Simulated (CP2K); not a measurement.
# CH4BN (SMILES BN=C) at IPEA1-xTB

Aim: the energy difference between two shapes of CH4BN at IPEA1-xTB, from 2 runs. 

Program for the calculation: CP2K 2026.2.

4 further runs of the same task are left out: 1 that didn't finish, 3 set aside as unsound or not needed.

## 1. Starting point

CH4BN has 7 atoms, charge 0, and is taken as a singlet. SMILES: `BN=C`. The coordinates come from a GFN2-xTB relaxation.

Bond lengths: B1–N2 1.334 Å, N2–C3 1.238 Å, B1–H4 1.170 Å, B1–H5 1.171 Å, C3–H6 1.088 Å, C3–H7 1.088 Å. Angles: B1–N2–C3 179.8°, N2–B1–H4 118.7°, N2–B1–H5 118.4°, N2–C3–H6 121.8°, N2–C3–H7 121.7°, H4–B1–H5 122.9°, H6–C3–H7 116.5°.

## 2. Energy and gradient at IPEA1-xTB

gas.inp

```
&GLOBAL
  PROJECT_NAME gas
  RUN_TYPE ENERGY_FORCE
  PRINT_LEVEL MEDIUM
&END GLOBAL

&FORCE_EVAL
  METHOD QUICKSTEP
  &DFT
    CHARGE 0
    MULTIPLICITY 1
    ! Quickstep
    &QS
      METHOD XTB
      EPS_DEFAULT 1.0E-10
      &XTB
        GFN_TYPE TBLITE
        &TBLITE
          METHOD IPEA1
        &END TBLITE
        CHECK_ATOMIC_CHARGES F
      &END XTB
    &END QS
    ! cluster boundary conditions
    &POISSON
      PERIODIC NONE
      POISSON_SOLVER ANALYTIC
    &END POISSON
    &SCF
      SCF_GUESS ATOMIC
      EPS_SCF 1.0E-06
      MAX_SCF 150
      ADDED_MOS 4
      &DIAGONALIZATION
        ALGORITHM STANDARD
      &END DIAGONALIZATION
      &MIXING
        METHOD DIRECT_P_MIXING
        ALPHA 0.4
      &END MIXING
      &SMEAR ON
        METHOD FERMI_DIRAC
        ELECTRONIC_TEMPERATURE [K] 300
      &END SMEAR
    &END SCF
    &PRINT
      &MOMENTS
        PERIODIC F
        REFERENCE COM
        MAX_MOMENT 1
      &END MOMENTS
      &MO ON
        ENERGIES T
        OCCUPATION_NUMBERS T
        NDIGITS 6
        &EACH
          QS_SCF 0
        &END EACH
        ADD_LAST NUMERIC
      &END MO
      &HIRSHFELD OFF
      &END HIRSHFELD
    &END PRINT
  &END DFT
  ! atoms, cell and kinds
  &SUBSYS
    ! vacuum box
    &CELL
      ABC [angstrom] 15.6 14.4 15
      PERIODIC NONE
    &END CELL
    &COORD
      UNIT bohr
      B     -2.0251061     0.7246155    -1.1732365
      N      0.0563705    -0.0246042     0.0340340
      C      1.9918280    -0.7147700     1.1529219
      H     -2.8989344    -0.6053738    -2.7086956
      H     -2.8992367     2.6870961    -0.6465320
      H      1.9052597    -1.8030444     2.8958919
      H      3.8698190    -0.2638814     0.4456352
    &END COORD
    &TOPOLOGY
      &CENTER_COORDINATES
      &END CENTER_COORDINATES
    &END TOPOLOGY
  &END SUBSYS
  &PRINT
    &FORCES ON
    &END FORCES
  &END PRINT
&END FORCE_EVAL
```

Launch:

```sh
$ OMP_NUM_THREADS=1 cp2k.psmp gas.inp > gas.out
```

What it wrote:

```text
CP2K| version string:                                       CP2K version 2026.2
[...]
 GLOBAL| Method name                                                        CP2K
[...]
 GLOBAL| Run type                                                   ENERGY_FORCE
[...]
                             - Atoms:                                          7
[...]
                             - Spherical basis functions:                     23
[...]
 Number of electrons:                                                         16
[...]
  *** SCF run converged in    16 steps ***
[...]
  Fermi energy:                                                -0.29347341973423
[...]
 TB_DIPOLE| Moment [Debye]          2.12750296      -0.76056186       1.23063977
 TB_DIPOLE| Derivative [a.u.]       0.00000000       0.00000000       0.00000000
[...]
 ENERGY| Total FORCE_EVAL ( QS ) energy [hartree]            -10.076498739397461
 FORCES| Atomic forces [hartree/bohr]
 FORCES|   Atom     x               y               z               |f|
 FORCES|      1 -1.55202929E-02  5.83390023E-03 -8.73440729E-03   1.87404310E-02
 FORCES|      2  1.38892241E-02 -5.12689140E-03  7.88488770E-03   1.67739982E-02
 FORCES|      3  1.31561925E-02 -4.64942626E-03  7.59581636E-03   1.58870700E-02
 FORCES|      4 -5.73382415E-03 -5.15455191E-03 -7.89236536E-03   1.10333846E-02
 FORCES|      5 -5.92204415E-03  9.22059518E-03  1.03753922E-03   1.10075642E-02
 FORCES|      6  1.49722109E-03  1.08934023E-03 -1.72204288E-03   2.52858949E-03
 FORCES|      7 -1.36647645E-03 -1.21296608E-03  1.83057224E-03   2.58641438E-03
 FORCES| Sum    -1.94939551E-16  9.32413868E-18  2.10335221E-17
 FORCES| Total atomic force                                       1.96292580E-16
[...]
```

Run time: 0.4 s. Hardware: 1 thread of Arm Neoverse N1, shared host; peak memory 0.14 GiB.

## 3. The distorted shape, same level

molecule.inp

```
&GLOBAL
 PROJECT_NAME molecule
 RUN_TYPE ENERGY_FORCE
 PRINT_LEVEL MEDIUM
&END GLOBAL

&FORCE_EVAL
 METHOD QUICKSTEP
 &DFT
  &QS
   METHOD XTB
   EPS_DEFAULT 1.0E-10
   &XTB
    GFN_TYPE TBLITE
    &TBLITE
     METHOD IPEA1
    &END TBLITE
    CHECK_ATOMIC_CHARGES F
   &END XTB
  &END QS
  &POISSON
   PERIODIC NONE
   POISSON_SOLVER ANALYTIC
  &END POISSON
  &SCF
   SCF_GUESS ATOMIC
   EPS_SCF 1.0E-06
   MAX_SCF 150
   ADDED_MOS 4
   &DIAGONALIZATION
    ALGORITHM STANDARD
   &END DIAGONALIZATION
   &MIXING
    METHOD DIRECT_P_MIXING
    ALPHA 0.4
   &END MIXING
   &SMEAR ON
    METHOD FERMI_DIRAC
    ELECTRONIC_TEMPERATURE [K] 300
   &END SMEAR
  &END SCF
  &PRINT
   &MOMENTS
    PERIODIC F
    REFERENCE COM
    MAX_MOMENT 1
   &END MOMENTS
   &MO ON
    ENERGIES T
    OCCUPATION_NUMBERS T
    NDIGITS 6
    &EACH
     QS_SCF 0
    &END EACH
    ADD_LAST NUMERIC
   &END MO
   &HIRSHFELD OFF
   &END HIRSHFELD
  &END PRINT
 &END DFT
 &SUBSYS
  &CELL
   ABC 15.6 14.4 15.1
   PERIODIC NONE
  &END CELL
  &COORD
   UNIT bohr
   B     -1.9769937     0.8288320    -1.1612443
   N      0.1038027    -0.0226125     0.1316251
   C      1.8954142    -0.7133130     1.1101102
   H     -2.9504729    -0.4934982    -2.7818035
   H     -2.8970843     2.6934607    -0.6724704
   H      1.8968957    -1.8598930     3.0465957
   H      3.7895037    -0.3827281     0.4105165
  &END COORD
  &TOPOLOGY
   &CENTER_COORDINATES
   &END CENTER_COORDINATES
  &END TOPOLOGY
 &END SUBSYS
 &PRINT
  &FORCES ON
  &END FORCES
 &END PRINT
&END FORCE_EVAL
```

Launch:

```sh
$ OMP_NUM_THREADS=1 cp2k.psmp -i molecule.inp > molecule.out 2>&1
```

What it wrote:

```text
CP2K| version string:                                       CP2K version 2026.2
[...]
 GLOBAL| Method name                                                        CP2K
[...]
 GLOBAL| Run type                                                   ENERGY_FORCE
[...]
                             - Atoms:                                          7
[...]
                             - Spherical basis functions:                     23
[...]
 Number of electrons:                                                         16
[...]
  *** SCF run converged in    15 steps ***
[...]
  Fermi energy:                                                -0.28915885327304
[...]
 TB_DIPOLE| Moment [Debye]          2.00363261      -0.74353189       1.12888800
 TB_DIPOLE| Derivative [a.u.]       0.00000000       0.00000000       0.00000000
[...]
 ENERGY| Total FORCE_EVAL ( QS ) energy [hartree]            -10.045174565399966
 FORCES| Atomic forces [hartree/bohr]
 FORCES|   Atom     x               y               z               |f|
 FORCES|      1  7.36155888E-03 -4.89121301E-02 -1.86041357E-02   5.28460300E-02
 FORCES|      2 -2.21791497E-01  8.29984147E-02 -1.22939168E-01   2.66822495E-01
 FORCES|      3  2.05007960E-01 -1.07920716E-01  1.64315793E-01   2.84033140E-01
 FORCES|      4  1.25675096E-02  8.42295324E-03  1.58085868E-02   2.18814957E-02
 FORCES|      5 -1.29903834E-02  3.76652507E-02  1.04080011E-02   4.11794568E-02
 FORCES|      6 -1.66989388E-04  2.73504883E-02 -4.97676955E-02   5.67882083E-02
 FORCES|      7  1.00118412E-02  3.95739020E-04  7.78618299E-04   1.00498666E-02
 FORCES| Sum    -3.12250226E-17  9.71445147E-17 -2.43945489E-17
 FORCES| Total atomic force                                       1.04914979E-16
[...]
```

It took 0.4 s on 1 thread of Arm Neoverse N1, shared host; peak memory 0.14 GiB.

## 4. Summary of results

Level: IPEA1-xTB.

```
                                                  quantity         value
                                 first shape: total energy  -10.07650 Eh
    first shape: dipole moment (from atomic charges alone)        2.57 D
                                  first shape: HOMO energy     -12.99 eV
                                  first shape: LUMO energy      -7.09 eV
                                first shape: HOMO–LUMO gap       5.90 eV
                     first shape: largest force on an atom    0.964 eV/Å
                             distorted shape: total energy  -10.04517 Eh
distorted shape: dipole moment (from atomic charges alone)        2.42 D
                              distorted shape: HOMO energy     -12.56 eV
                              distorted shape: LUMO energy      -6.97 eV
                            distorted shape: HOMO–LUMO gap       5.58 eV
                 distorted shape: largest force on an atom   14.606 eV/Å
                    energy change with the atoms displaced      0.852 eV
```

**Reading.** With the atoms displaced the energy rises by 0.85 eV (19.7 kcal/mol). The first shape isn't relaxed at this level, so the change isn't measured from a minimum. The largest force (first shape) is 0.96 eV/Å: the shape isn't a stationary point for this species at this level. The dipole (first shape) comes from point charges on the atoms alone, without atomic dipoles, so it is partial. The dipole (distorted shape) comes from point charges on the atoms alone, without atomic dipoles, so it is partial.
